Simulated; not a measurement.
A nudged elastic band was laid between two geometries of CH₆OSi (9 atoms, charge 0, multiplicity 1).

Theory: RKS B3LYP-D4/6-31G*.

```
movable images  : 7
climbing image  : yes
spring          : 5.0 eV/Å²
optimiser       : quadratic models (default)
start path      : through a guess of the saddle point
force threshold : 0.05 eV/Å
iteration limit : 60
end points      : relaxed
```

Image 0:

```xyz
9
Properties=species:S:1:pos:R:3
Si -0.002 0.031 0.222
H -0.174 0.052 1.707
H 1.468 -0.003 -0.045
C -0.766 1.554 -0.550
H -1.832 1.630 -0.307
H -0.269 2.462 -0.188
H -0.668 1.528 -1.640
O -0.768 -1.292 -0.453
H -0.490 -2.159 -0.128
```

Image 8:

```xyz
9
Properties=species:S:1:pos:R:3
Si -1.282 -0.157 0.479
H 1.813 0.244 1.452
H 2.066 0.572 0.833
C -0.988 1.411 -0.570
H -1.939 1.693 -1.050
H -0.676 2.264 0.044
H -0.255 1.249 -1.369
O -1.055 -1.281 -0.753
H -1.187 -2.192 -0.448
```

(1) Which bonds break or form, and what moves?

(2) Give the energies along the band, and the barrier.

(3) What is the geometry of the highest image?

Results:

(1) Bonds broken: Si1–H2, Si1–H3. Bonds formed: H2–H3. CH6OSi becomes CH4OSi + H2.

(2) It converged. The highest image is number 4 of 0 to 8, 3.14 eV above the first end and 1.25 eV above the last; the last end lies 1.89 eV above the first. Neighbouring images differ by up to 1.4 eV, so the band resolves the path poorly. A vibrational analysis at the climbing image gives one clearly imaginary mode, 1342i cm⁻¹: a first-order saddle point. The orbitals stay closed-shell, which can raise the energy where a bond breaks towards radicals; this wasn't checked here.

```json
{"image": "0", "path coordinate (Å)": "0.00", "energy (eV)": "0.00", "Si1–H2 (Å)": "1.49", "Si1–H3 (Å)": "1.49", "H2–H3 (Å)": "2.40"}
{"image": "1", "path coordinate (Å)": "0.47", "energy (eV)": "0.03", "Si1–H2 (Å)": "1.49", "Si1–H3 (Å)": "1.49", "H2–H3 (Å)": "2.37"}
{"image": "2", "path coordinate (Å)": "0.93", "energy (eV)": "0.42", "Si1–H2 (Å)": "1.48", "Si1–H3 (Å)": "1.47", "H2–H3 (Å)": "2.09"}
{"image": "3", "path coordinate (Å)": "1.40", "energy (eV)": "1.80", "Si1–H2 (Å)": "1.46", "Si1–H3 (Å)": "1.52", "H2–H3 (Å)": "1.61"}
{"image": "4", "path coordinate (Å)": "1.87", "energy (eV)": "3.14", "Si1–H2 (Å)": "1.53", "Si1–H3 (Å)": "1.77", "H2–H3 (Å)": "1.15"}
{"image": "5", "path coordinate (Å)": "2.43", "energy (eV)": "2.23", "Si1–H2 (Å)": "1.99", "Si1–H3 (Å)": "2.23", "H2–H3 (Å)": "0.77"}
{"image": "6", "path coordinate (Å)": "2.98", "energy (eV)": "1.96", "Si1–H2 (Å)": "2.55", "Si1–H3 (Å)": "2.76", "H2–H3 (Å)": "0.74"}
{"image": "7", "path coordinate (Å)": "3.54", "energy (eV)": "1.90", "Si1–H2 (Å)": "3.02", "Si1–H3 (Å)": "3.20", "H2–H3 (Å)": "0.74"}
{"image": "8", "path coordinate (Å)": "4.10", "energy (eV)": "1.89", "Si1–H2 (Å)": "3.27", "Si1–H3 (Å)": "3.44", "H2–H3 (Å)": "0.74"}
```

(3) 
```xyz
9
Properties=species:S:1:pos:R:3
Si -0.489 -0.046 0.457
H 0.781 0.026 1.308
H 1.230 0.320 0.288
C -0.827 1.523 -0.552
H -1.906 1.702 -0.598
H -0.361 2.385 -0.060
H -0.443 1.450 -1.572
O -0.586 -1.384 -0.558
H -0.902 -2.173 -0.094
```

Time of the run: 2.4 min on 1 thread of AMD EPYC 7R43 64-Core Processor (Zen 3) (shared host), peak memory 0.13 GiB.
